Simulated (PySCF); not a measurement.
3-chloropropanoic acid, C3H5ClO2.
Geometry (PBE0-D3(BJ)/def2-SVP, Å), atoms numbered from 1 in this order:
```
atom  x, y, z in Å
O1     1.414    0.601    0.860
C2     1.122   -0.158   -0.027
O3     2.003   -0.990   -0.593
C4    -0.247   -0.292   -0.635
C5    -1.253    0.605    0.050
Cl6   -2.859    0.448   -0.712
H7     2.852   -0.837   -0.150
H8    -0.556   -1.348   -0.586
H9    -0.175   -0.053   -1.709
H10   -1.361    0.348    1.112
H11   -0.954    1.659   -0.011
```

Theory: PySCF, PBE0-D3(BJ)/def2-SVP geometry optimisation, gas phase.

Take the most abundant isotopes and a rigid rotor. The values belong to one conformer with, in the numbering `[O:1]=[C:2]([OH:3])[CH2:4][CH2:5][Cl:6]`, O1–C2–O3–H 0°, O1–C2–C4–C5 -3°, C2–C4–C5–Cl6 179°.

Give the principal moments of inertia and the rotational constants in MHz.

Ia = 54.02, Ib = 429.14, Ic = 476.83 u·Å²; 505379 MHz·u·Å²/I gives A = 9355, B = 1178, C = 1060 MHz.

What kind of rotor is it?

A near-prolate asymmetric top; Ray's κ = -0.972.

What does the inertial defect say?

Not planar: Δ = Ic − Ia − Ib = -6.33 u·Å². For a rigid frame Δ = −2 Σ m c², so Σ m c² = 3.17 u·Å² lies off the ab plane: 3.14 from hydrogen and 0.02 from heavier atoms. The atom farthest from that plane is 0.95 Å away.

Give the other two planar moments, Paa and Pbb, and the rms extents of the mass along the axes.

Paa = Σ m a² = (Ib + Ic − Ia)/2 = 425.98 and Pbb = Σ m b² = (Ia + Ic − Ib)/2 = 50.86 u·Å². With the mass M = 108.00 u, the rms extents √(P/M) along a, b and c are 1.99, 0.69, 0.17 Å.

Which lines would a microwave search look for?

The dipole components are |μa| = 1.75 D, |μb| = 0.93 D, |μc| = 0.04 D. The squared components, which scale the intensities, stand as 1.00 : 0.28 : 0.00 (a : b : c). Some lines, for components of 0.1 D or more:

```csv
type,branch,"J(Ka,Kc)",MHz,lower level (cm⁻¹)
a,Q,"3(1,2) ← 3(1,3)",707,0.711
a,R,"2(1,2) ← 1(1,1)",4357,0.347
a,R,"2(0,2) ← 1(0,1)",4474,0.075
a,R,"3(2,1) ← 2(2,0)",6718,1.323
a,R,"3(1,2) ← 2(1,1)",6888,0.505
b,Q,"1(1,0) ← 1(0,1)",8295,0.075
b,Q,"4(1,3) ← 4(0,4)",8840,0.746
a,R,"4(0,4) ← 3(0,3)",8937,0.448
a,R,"4(1,3) ← 3(1,2)",9183,0.734
b,Q,"4(2,2) ← 4(1,3)",24140,1.041
b,Q,"3(2,2) ← 3(1,3)",25062,0.711
b,Q,"4(2,3) ← 4(1,4)",25299,1.001
b,R,"3(2,1) ← 2(1,2)",31603,0.493
b,Q,"3(3,0) ← 3(2,1)",41174,1.547
b,R,"4(4,0) ← 3(3,1)",66602,2.920
```

Not checked by PBE0-D3(BJ)/def2-SVP frequencies. These are rigid-rotor constants of the computed structure; measured ground-state constants (B0) also hold zero-point vibration. Quadrupole hyperfine structure (35Cl) is left out.

On one thread of an Arm Neoverse N1, no GPU, shared host, this took 58 s. That covers the optimisation of the geometry.
